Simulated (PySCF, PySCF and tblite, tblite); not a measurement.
# 1,3,5-Trioxane (C3H6O3): conformers and averaged spectra

Aim: find the conformers of 1,3,5-Trioxane (C3H6O3) (`C1OCOCO1`), weigh them, and average their properties.

Programs: PySCF 2.14.0 with density-fitted response routines of our own, and tblite 0.8.0. All values are computed, except where a source is named. Atoms count from 0 throughout.

## 1. The starting structure

12 atoms, charge 0, multiplicity 1; geometry from: MMFF94s geometry.

Bonds of the start (Å): C0–H6 1.09, C0–H7 1.10, C0–O1 1.43, C0–O5 1.42, C2–H8 1.10, C2–H9 1.10, C2–O3 1.42, C4–H10 1.09, C4–H11 1.10, C4–O5 1.42, O1–C2 1.41, O3–C4 1.42.

## 2. GFN2-xTB relaxation, conformer 1

The job: settings as JSON, then the geometry in Å.

```
{"job": {"xc": "GFN2-xTB", "basis": "xTB", "kind": "relax"}, "charge": 0, "multiplicity": 1}
C      1.302700    -0.267500    -0.186300
O      0.925300     1.105100    -0.102400
C     -0.366200     1.195500     0.449700
O     -1.318200     0.496600    -0.345300
C     -0.922400    -0.869000    -0.418600
O      0.371400    -0.996600    -0.980300
H      2.276500    -0.318600    -0.668300
H      1.393700    -0.706100     0.817200
H     -0.657700     2.251400     0.448500
H     -0.397800     0.849600     1.491400
H     -0.978900    -1.355500     0.554700
H     -1.627100    -1.385600    -1.086300
```

Run with:

```
OMP_NUM_THREADS=1 python ens_run.py task.json out
```

The driver reads the study from task.json and runs its stages one after another.

What it wrote:

```text
step      E/eV     max force
  0    -589.80632    1.187
  1    -589.86648    0.310
  2    -589.87862    0.293
  3    -589.89165    0.236
  4    -589.90043    0.226
  5    -589.90381    0.103
  6    -589.90455    0.049
  7    -589.90475    0.035
  8    -589.90475    0.035
  9    -589.90480    0.020
 10    -589.90484    0.009
 11    -589.90485    0.006
 12    -589.90485    0.005
 13    -589.90485    0.005
 14    -589.90485    0.005
 15    -589.90486    0.006
 16    -589.90486    0.004
 17    -589.90486    0.005
 18    -589.90486    0.004
 19    -589.90487    0.005
 20    -589.90487    0.004
```

Relaxing gained 0.099 eV and moved the atoms by 0.03 Å on average (rms).

**GFN2-xTB relaxation, conformer 2**

The job: settings as JSON, then the geometry in Å.

```
{"job": {"xc": "GFN2-xTB", "basis": "xTB", "kind": "relax"}, "charge": 0, "multiplicity": 1}
C     -1.168500    -0.630300     0.190300
O     -1.259500     0.793600     0.155000
C      0.043000     1.342400    -0.039700
O      0.843200     0.519400    -0.858700
C      1.102200    -0.696600    -0.140900
O      0.048200    -1.078200     0.724700
H     -1.987500    -0.994700     0.821200
H     -1.330100    -1.025800    -0.812700
H      0.521000     1.542500     0.923400
H     -0.096200     2.304800    -0.547900
H      1.268700    -1.493700    -0.881600
H      2.016500    -0.584100     0.440800
```

What it wrote:

```text
step      E/eV     max force
  0    -589.65889    1.346
  1    -589.70945    0.443
  2    -589.72217    0.269
  3    -589.72958    0.231
  4    -589.73737    0.240
  5    -589.74090    0.147
  6    -589.74240    0.086
  7    -589.74310    0.063
  8    -589.74359    0.051
  9    -589.74385    0.038
 10    -589.74385    0.038
 11    -589.74395    0.028
 12    -589.74417    0.029
 13    -589.74426    0.031
 14    -589.74450    0.041
 15    -589.74469    0.044
 16    -589.74489    0.035
 17    -589.74501    0.025
 18    -589.74507    0.018
 19    -589.74511    0.017
 20    -589.74514    0.011
 21    -589.74516    0.008
 22    -589.74516    0.004
 23    -589.74516    0.003
```

Gain 0.086 eV; displacement 0.04 Å root mean square.

## 3. DFT optimisation, start 1: PBE0-D3(BJ)/def2-SVP

The job: settings as JSON, then the geometry in Å.

```
{"job": {"kind": "geom", "xc": "PBE0", "basis": "def2-SVP", "d3": "d3bj", "grid": 1, "maxiter": 40}, "charge": 0, "multiplicity": 1}
C      1.285866    -0.262270    -0.186765
O      0.922378     1.084854    -0.079685
C     -0.371838     1.191561     0.441837
O     -1.305117     0.478883    -0.319247
C     -0.915023    -0.861000    -0.423090
O      0.372673    -0.993578    -0.954600
H      2.248968    -0.302749    -0.696514
H      1.359003    -0.709020     0.828186
H     -0.654614     2.244074     0.405637
H     -0.382094     0.817077     1.488182
H     -0.953720    -1.337233     0.580323
H     -1.605284    -1.351285    -1.110290
```

What it wrote:

```text
step      E/eV     max force
  0     -9332.01875   0.3497
  1     -9332.02824   0.0789
  2     -9332.02848   0.0086
```

Wall time 11 s (1 thread of Arm Neoverse V2, shared host); peak memory 0.46 GiB.

The energy fell by 0.010 eV, and the atoms moved 0.01 Å (root mean square).

## 4. DFT optimisation, start 2: PBE0-D3(BJ)/def2-SVP

The job: settings as JSON, then the geometry in Å.

```
{"job": {"kind": "geom", "xc": "PBE0", "basis": "def2-SVP", "d3": "d3bj", "grid": 1, "maxiter": 40}, "charge": 0, "multiplicity": 1}
C     -1.172691    -0.624131     0.191065
O     -1.243243     0.783542     0.161237
C      0.034861     1.341449    -0.044554
O      0.840086     0.509597    -0.821178
C      1.102497    -0.694848    -0.148339
O      0.047167    -1.067358     0.699919
H     -1.958804    -0.979717     0.860520
H     -1.330166    -1.022789    -0.829233
H      0.514560     1.535057     0.933792
H     -0.097909     2.277297    -0.591485
H      1.271335    -1.451322    -0.930518
H      1.993507    -0.607462     0.492749
```

What it wrote:

```text
step      E/eV     max force
  0     -9331.79953   0.4855
  1     -9331.81354   0.0446
  2     -9331.81388   0.0136
```

Wall time 11 s (1 thread of Arm Neoverse V2, shared host); peak memory 0.46 GiB.

The energy fell by 0.014 eV, and the atoms moved 0.01 Å (root mean square).

## 5. Shieldings, conformer 1: mPW1PW91/pcSseg-2

The job: settings as JSON, then the geometry in Å.

```
{"job": {"xc": "mPW1PW91", "basis": "pcSseg-2", "kind": "nmr", "pop": true}, "charge": 0, "multiplicity": 1}
C      1.281406    -0.259642    -0.190196
O      0.916053     1.081850    -0.088830
C     -0.370676     1.189069     0.436121
O     -1.296347     0.479888    -0.327685
C     -0.911770    -0.856191    -0.425657
O      0.370222    -0.982483    -0.958348
H      2.258531    -0.309215    -0.686970
H      1.349340    -0.707217     0.829278
H     -0.656695     2.248284     0.420107
H     -0.380154     0.807910     1.484445
H     -0.946433    -1.330484     0.583373
H     -1.612279    -1.362455    -1.101662
```

What it wrote:

```text
coarse grid: 10240 points
cycle   1  E = -343.4921941954  dE =  1.120e+00  |g| = 9.157e-01  |ddm| = 2.256e+00
cycle   2  E = -343.3522933704  dE =  1.399e-01  |g| = 1.281e+00  |ddm| = 1.167e+00
cycle   3  E = -343.6302118047  dE = -2.779e-01  |g| = 6.372e-02  |ddm| = 7.547e-01
cycle   4  E = -343.6308438635  dE = -6.321e-04  |g| = 1.530e-02  |ddm| = 4.248e-02
cycle   5  E = -343.6308784969  dE = -3.463e-05  |g| = 5.519e-03  |ddm| = 1.520e-02
cycle   6  E = -343.6308854844  dE = -6.987e-06  |g| = 7.701e-04  |ddm| = 4.675e-03
final grid: 99480 points
cycle   7  E = -343.6245276964  dE = -1.112e-04  |g| = 8.442e-03  |ddm| = 6.405e-02
cycle   8  E = -343.6245186435  dE =  9.053e-06  |g| = 1.132e-02  |ddm| = 9.613e-03
cycle   9  E = -343.6245401144  dE = -2.147e-05  |g| = 6.397e-04  |ddm| = 5.048e-03
cycle  10  E = -343.6245401888  dE = -7.443e-08  |g| = 2.841e-04  |ddm| = 7.449e-04
cycle  11  E = -343.6245402063  dE = -1.747e-08  |g| = 5.599e-05  |ddm| = 2.884e-04
cycle  12  E = -343.6245402068  dE = -5.519e-10  |g| = 1.083e-05  |ddm| = 5.650e-05
converged SCF energy = -343.6245402068

GIAO shielding tensors (ppm)
atom      isotropic    diamagn.    paramagn.     s11        s22        s33       span
  0 C       86.323     243.127    -156.804     67.608     83.618    107.743     40.135
  1 O      226.649     388.374    -161.726    172.293    192.070    315.583    143.289
  2 C       86.306     243.144    -156.838     67.578     83.614    107.726     40.148
  3 O      226.602     388.375    -161.774    172.219    192.012    315.574    143.355
  4 C       86.317     243.139    -156.823     67.595     83.610    107.745     40.150
  5 O      226.668     388.367    -161.699    172.304    192.120    315.579    143.276
  6 H       26.235      28.096      -1.861     22.657     25.446     30.603      7.946
  7 H       26.388      30.684      -4.297     22.084     26.681     30.397      8.312
  8 H       26.235      28.099      -1.864     22.658     25.445     30.602      7.945
  9 H       26.390      30.692      -4.302     22.090     26.682     30.397      8.307
 10 H       26.389      30.689      -4.300     22.090     26.681     30.397      8.307
 11 H       26.235      28.096      -1.861     22.658     25.445     30.603      7.945
```

Run time: 33 s. Hardware: 1 thread of Arm Neoverse V2, shared host; peak memory 1.1 GiB.

Key values: HOMO -8.16 eV, LUMO 0.72 eV; dipole 1.90 D.

## 6. Single-point energy, conformer 1: B3LYP/def2-TZVP

Changed since step 5:

```diff
@@ -1,2 +1,2 @@
-{"job": {"xc": "mPW1PW91", "basis": "pcSseg-2", "kind": "nmr", "pop": true}, "charge": 0, "multiplicity": 1}
+{"job": {"xc": "B3LYP", "basis": "def2-TZVP", "kind": "sp"}, "charge": 0, "multiplicity": 1}
 C      1.281406    -0.259642    -0.190196
```

What it wrote:

```text
coarse grid: 10240 points
cycle   1  E = -343.5572264011  dE =  1.100e+00  |g| = 9.808e-01  |ddm| = 2.534e+00
cycle   2  E = -343.3376486675  dE =  2.196e-01  |g| = 1.492e+00  |ddm| = 1.602e+00
cycle   3  E = -343.7133489201  dE = -3.757e-01  |g| = 7.320e-02  |ddm| = 1.104e+00
cycle   4  E = -343.7142600230  dE = -9.111e-04  |g| = 1.767e-02  |ddm| = 5.910e-02
cycle   5  E = -343.7143094425  dE = -4.942e-05  |g| = 5.916e-03  |ddm| = 2.002e-02
cycle   6  E = -343.7143174885  dE = -8.046e-06  |g| = 9.693e-04  |ddm| = 5.562e-03
final grid: 99480 points
cycle   7  E = -343.7118164591  dE = -8.734e-05  |g| = 6.033e-03  |ddm| = 6.131e-02
cycle   8  E = -343.7118113811  dE =  5.078e-06  |g| = 8.161e-03  |ddm| = 7.384e-03
cycle   9  E = -343.7118230191  dE = -1.164e-05  |g| = 7.122e-04  |ddm| = 3.776e-03
cycle  10  E = -343.7118231022  dE = -8.304e-08  |g| = 2.788e-04  |ddm| = 8.832e-04
cycle  11  E = -343.7118231183  dE = -1.616e-08  |g| = 6.879e-05  |ddm| = 2.960e-04
cycle  12  E = -343.7118231191  dE = -7.818e-10  |g| = 2.273e-05  |ddm| = 5.605e-05
converged SCF energy = -343.7118231191
```

Run time: 8.5 s. Hardware: 1 thread of Arm Neoverse V2, shared host; peak memory 0.88 GiB.

This run: HOMO -7.88 eV, LUMO 1.16 eV; dipole 1.83 D.

## 7. Shieldings, conformer 2: mPW1PW91/pcSseg-2

The job: settings as JSON, then the geometry in Å.

```
{"job": {"xc": "mPW1PW91", "basis": "pcSseg-2", "kind": "nmr", "pop": false}, "charge": 0, "multiplicity": 1}
C     -1.173476    -0.618066     0.188216
O     -1.239272     0.780746     0.159481
C      0.029540     1.339317    -0.040900
O      0.822020     0.498550    -0.821573
C      1.103787    -0.695469    -0.148615
O      0.050176    -1.044671     0.703053
H     -1.965546    -0.986202     0.855152
H     -1.328648    -1.028987    -0.831677
H      0.519254     1.536001     0.936164
H     -0.093479     2.285990    -0.585153
H      1.273755    -1.460006    -0.930449
H      2.003089    -0.607886     0.490276
```

What it wrote:

```text
coarse grid: 10240 points
cycle   1  E = -343.4863461842  dE =  1.094e+00  |g| = 9.105e-01  |ddm| = 2.270e+00
cycle   2  E = -343.3610074172  dE =  1.253e-01  |g| = 1.246e+00  |ddm| = 1.130e+00
cycle   3  E = -343.6217728373  dE = -2.608e-01  |g| = 6.508e-02  |ddm| = 7.027e-01
cycle   4  E = -343.6223766938  dE = -6.039e-04  |g| = 2.064e-02  |ddm| = 4.309e-02
cycle   5  E = -343.6224300058  dE = -5.331e-05  |g| = 1.117e-02  |ddm| = 1.908e-02
cycle   6  E = -343.6224519212  dE = -2.192e-05  |g| = 2.038e-03  |ddm| = 6.583e-03
cycle   7  E = -343.6224526510  dE = -7.298e-07  |g| = 5.001e-04  |ddm| = 1.581e-03
final grid: 99480 points
cycle   8  E = -343.6161787363  dE = -8.995e-05  |g| = 8.361e-03  |ddm| = 3.896e-02
cycle   9  E = -343.6161698668  dE =  8.870e-06  |g| = 1.116e-02  |ddm| = 8.724e-03
cycle  10  E = -343.6161909200  dE = -2.105e-05  |g| = 5.865e-04  |ddm| = 4.952e-03
cycle  11  E = -343.6161909816  dE = -6.156e-08  |g| = 2.514e-04  |ddm| = 6.112e-04
cycle  12  E = -343.6161909949  dE = -1.325e-08  |g| = 3.750e-05  |ddm| = 2.082e-04
cycle  13  E = -343.6161909951  dE = -2.125e-10  |g| = 7.394e-06  |ddm| = 2.752e-05
converged SCF energy = -343.6161909951

GIAO shielding tensors (ppm)
atom      isotropic    diamagn.    paramagn.     s11        s22        s33       span
  0 C       92.435     239.467    -147.031     70.959     90.152    116.195     45.237
  1 O      248.100     389.265    -141.165    184.927    245.242    314.132    129.205
  2 C       92.539     239.474    -146.935     70.966     90.307    116.344     45.378
  3 O      249.144     389.946    -140.802    199.406    239.812    308.215    108.809
  4 C       86.606     239.788    -153.181     72.709     80.166    106.945     34.236
  5 O      249.213     389.973    -140.760    199.653    239.617    308.370    108.716
  6 H       26.389      27.938      -1.549     22.561     25.641     30.965      8.405
  7 H       26.018      29.740      -3.722     22.102     25.624     30.329      8.227
  8 H       26.012      29.747      -3.736     22.104     25.611     30.320      8.216
  9 H       26.397      27.932      -1.534     22.567     25.650     30.975      8.407
 10 H       26.220      28.831      -2.611     22.080     25.693     30.889      8.809
 11 H       26.218      28.826      -2.608     22.080     25.686     30.889      8.809
```

It took 32 s on 1 thread of Arm Neoverse V2, shared host; peak memory 1.2 GiB.

In short: HOMO -7.62 eV, LUMO 0.69 eV; dipole 0.72 D.

## 8. Single-point energy, conformer 2: B3LYP/def2-TZVP

Changed since step 7:

```diff
@@ -1,2 +1,2 @@
-{"job": {"xc": "mPW1PW91", "basis": "pcSseg-2", "kind": "nmr", "pop": false}, "charge": 0, "multiplicity": 1}
+{"job": {"xc": "B3LYP", "basis": "def2-TZVP", "kind": "sp"}, "charge": 0, "multiplicity": 1}
 C     -1.173476    -0.618066     0.188216
```

What it wrote:

```text
coarse grid: 10240 points
cycle   1  E = -343.5516337652  dE =  1.076e+00  |g| = 9.770e-01  |ddm| = 2.545e+00
cycle   2  E = -343.3511889802  dE =  2.004e-01  |g| = 1.456e+00  |ddm| = 1.540e+00
cycle   3  E = -343.7051925110  dE = -3.540e-01  |g| = 7.479e-02  |ddm| = 1.036e+00
cycle   4  E = -343.7060540659  dE = -8.616e-04  |g| = 2.435e-02  |ddm| = 5.606e-02
cycle   5  E = -343.7061237204  dE = -6.965e-05  |g| = 1.435e-02  |ddm| = 2.564e-02
cycle   6  E = -343.7061595583  dE = -3.584e-05  |g| = 2.167e-03  |ddm| = 9.342e-03
cycle   7  E = -343.7061603730  dE = -8.146e-07  |g| = 6.279e-04  |ddm| = 1.788e-03
final grid: 99480 points
cycle   8  E = -343.7036840490  dE = -7.063e-05  |g| = 6.156e-03  |ddm| = 5.458e-02
cycle   9  E = -343.7036786908  dE =  5.358e-06  |g| = 8.295e-03  |ddm| = 7.242e-03
cycle  10  E = -343.7036910268  dE = -1.234e-05  |g| = 6.823e-04  |ddm| = 3.833e-03
cycle  11  E = -343.7036910996  dE = -7.282e-08  |g| = 2.596e-04  |ddm| = 7.679e-04
cycle  12  E = -343.7036911134  dE = -1.377e-08  |g| = 4.852e-05  |ddm| = 2.647e-04
cycle  13  E = -343.7036911138  dE = -3.892e-10  |g| = 1.247e-05  |ddm| = 3.723e-05
converged SCF energy = -343.7036911138
```

Wall time 9.1 s (1 thread of Arm Neoverse V2, shared host); peak memory 0.88 GiB.

Key values: HOMO -7.34 eV, LUMO 1.11 eV; dipole 0.70 D.

## 9. Couplings, conformer 1: B3LYP/pcJ-1

The job: settings as JSON, then the geometry in Å.

```
{"job": {"xc": "B3LYP", "basis": "pcJ-1", "kind": "j"}, "charge": 0, "multiplicity": 1}
C      1.281406    -0.259642    -0.190196
O      0.916053     1.081850    -0.088830
C     -0.370676     1.189069     0.436121
O     -1.296347     0.479888    -0.327685
C     -0.911770    -0.856191    -0.425657
O      0.370222    -0.982483    -0.958348
H      2.258531    -0.309215    -0.686970
H      1.349340    -0.707217     0.829278
H     -0.656695     2.248284     0.420107
H     -0.380154     0.807910     1.484445
H     -0.946433    -1.330484     0.583373
H     -1.612279    -1.362455    -1.101662
```

What it wrote:

```text
coarse grid: 10240 points
cycle   1  E = -343.3511307267  dE =  1.073e+00  |g| = 9.644e-01  |ddm| = 2.764e+00
cycle   2  E = -343.1728741830  dE =  1.783e-01  |g| = 1.409e+00  |ddm| = 1.437e+00
cycle   3  E = -343.5001551985  dE = -3.273e-01  |g| = 6.918e-02  |ddm| = 9.257e-01
cycle   4  E = -343.5009219299  dE = -7.667e-04  |g| = 1.137e-02  |ddm| = 4.191e-02
cycle   5  E = -343.5009420688  dE = -2.014e-05  |g| = 1.683e-03  |ddm| = 8.386e-03
cycle   6  E = -343.5009425496  dE = -4.808e-07  |g| = 7.949e-04  |ddm| = 1.955e-03
final grid: 99480 points
cycle   7  E = -343.5785729880  dE = -1.855e-04  |g| = 7.372e-03  |ddm| = 2.033e-02
cycle   8  E = -343.5785665635  dE =  6.425e-06  |g| = 9.171e-03  |ddm| = 7.166e-03
cycle   9  E = -343.5785802628  dE = -1.370e-05  |g| = 1.007e-03  |ddm| = 4.610e-03
cycle  10  E = -343.5785804012  dE = -1.384e-07  |g| = 4.042e-04  |ddm| = 9.982e-04
cycle  11  E = -343.5785804377  dE = -3.647e-08  |g| = 5.020e-05  |ddm| = 3.643e-04
cycle  12  E = -343.5785804380  dE = -3.774e-10  |g| = 2.029e-05  |ddm| = 4.467e-05
converged SCF energy = -343.5785804380

Indirect spin-spin couplings (Hz)
  i      j    bonds     total        FC       PSO       DSO        SD
  0 C    1 O    1     26.909    25.466     1.599    -0.156         -
  0 C    2 C    2     -2.566    -2.345    -0.238     0.016         -
  0 C    3 O    3     -2.422    -2.484     0.052     0.010         -
  0 C    4 C    2     -2.570    -2.349    -0.238     0.016         -
  0 C    5 O    1     26.896    25.450     1.602    -0.156         -
  0 C    6 H    1    178.345   177.742    -0.574     1.177         -
  0 C    7 H    1    157.604   156.884    -0.556     1.276         -
  0 C    8 H    3      8.334     8.399     0.543    -0.608         -
  0 C    9 H    3      2.840     2.883    -0.122     0.080         -
  0 C   10 H    3      2.829     2.871    -0.121     0.079         -
  0 C   11 H    3      8.325     8.389     0.543    -0.608         -
  1 O    2 C    1     26.887    25.438     1.605    -0.156         -
  1 O    4 C    3     -2.425    -2.486     0.052     0.010         -
  1 O    6 H    2    -14.012   -13.998    -0.048     0.033         -
  1 O    7 H    2     -3.179    -3.128    -0.123     0.072         -
  1 O    8 H    2    -14.012   -13.999    -0.047     0.033         -
  1 O    9 H    2     -3.168    -3.118    -0.122     0.072         -
  1 O   10 H    4     -1.338    -1.219    -0.258     0.139         -
  1 O   11 H    4     -0.422    -0.446    -0.255     0.280         -
  2 C    3 O    1     26.895    25.449     1.602    -0.156         -
  2 C    4 C    2     -2.570    -2.347    -0.239     0.016         -
  2 C    5 O    3     -2.427    -2.488     0.052     0.010         -
  2 C    6 H    3      8.329     8.394     0.543    -0.608         -
  2 C    7 H    3      2.830     2.872    -0.121     0.079         -
  2 C    8 H    1    178.362   177.759    -0.574     1.177         -
  2 C    9 H    1    157.548   156.828    -0.556     1.276         -
  2 C   10 H    3      2.853     2.895    -0.122     0.080         -
  2 C   11 H    3      8.343     8.408     0.543    -0.608         -
  3 O    4 C    1     26.879    25.430     1.605    -0.156         -
  3 O    6 H    4     -0.423    -0.448    -0.255     0.280         -
  3 O    7 H    4     -1.341    -1.222    -0.258     0.139         -
  3 O    8 H    2    -14.013   -13.999    -0.047     0.034         -
  3 O    9 H    2     -3.168    -3.118    -0.122     0.072         -
  3 O   10 H    2     -3.166    -3.117    -0.122     0.072         -
  3 O   11 H    2    -14.002   -13.988    -0.047     0.033         -
  4 C    5 O    1     26.897    25.453     1.600    -0.156         -
  4 C    6 H    3      8.337     8.401     0.543    -0.608         -
  4 C    7 H    3      2.829     2.872    -0.121     0.079         -
  4 C    8 H    3      8.332     8.396     0.543    -0.608         -
  4 C    9 H    3      2.849     2.891    -0.122     0.080         -
  4 C   10 H    1    157.560   156.840    -0.556     1.276         -
  4 C   11 H    1    178.345   177.742    -0.574     1.177         -
  5 O    6 H    2    -14.005   -13.991    -0.048     0.033         -
  5 O    7 H    2     -3.173    -3.123    -0.122     0.072         -
  5 O    8 H    4     -0.422    -0.446    -0.256     0.280         -
  5 O    9 H    4     -1.338    -1.219    -0.258     0.139         -
  5 O   10 H    2     -3.175    -3.125    -0.123     0.072         -
  5 O   11 H    2    -14.024   -14.010    -0.048     0.033         -
  6 H    7 H    2     -7.874    -7.943     1.917    -1.849         -
  6 H    8 H    4      0.788     0.912     2.065    -2.188         -
  6 H    9 H    4     -0.820    -0.658     1.782    -1.944         -
  6 H   10 H    4     -0.821    -0.659     1.782    -1.944         -
  6 H   11 H    4      0.785     0.908     2.064    -2.188         -
  7 H    8 H    4     -0.820    -0.658     1.781    -1.943         -
  7 H    9 H    4     -0.187    -0.248    -1.841     1.902         -
  7 H   10 H    4     -0.187    -0.247    -1.839     1.900         -
  7 H   11 H    4     -0.821    -0.659     1.781    -1.943         -
  8 H    9 H    2     -7.881    -7.949     1.916    -1.848         -
  8 H   10 H    4     -0.818    -0.657     1.780    -1.942         -
  8 H   11 H    4      0.795     0.918     2.065    -2.189         -
  9 H   10 H    4     -0.191    -0.253    -1.847     1.909         -
  9 H   11 H    4     -0.819    -0.657     1.781    -1.942         -
 10 H   11 H    2     -7.884    -7.952     1.916    -1.848         -
```

Wall time 19 s (1 thread of Arm Neoverse V2, shared host); peak memory 0.94 GiB.

This run: HOMO -7.84 eV, LUMO 1.29 eV; dipole 1.89 D.

(Continued in part 2 of 2.)
